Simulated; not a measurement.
## Rock-salt KF: surface energy of the (110) face (lowest termination tried) by level of theory

No measured value is used here.

| level (code) | value (J/m²) |
|---|---|
| PBE | 0.39 |
| PBEsol | 0.42 |
| r²SCAN | 0.47 |

Computed faces are unreconstructed. Each level is taken at its own relaxed cell. The program's density-functional and Hartree–Fock values are scalar-relativistic unless marked +SOC, with PAW data made under PBE.

The program is an electronic-structure code.
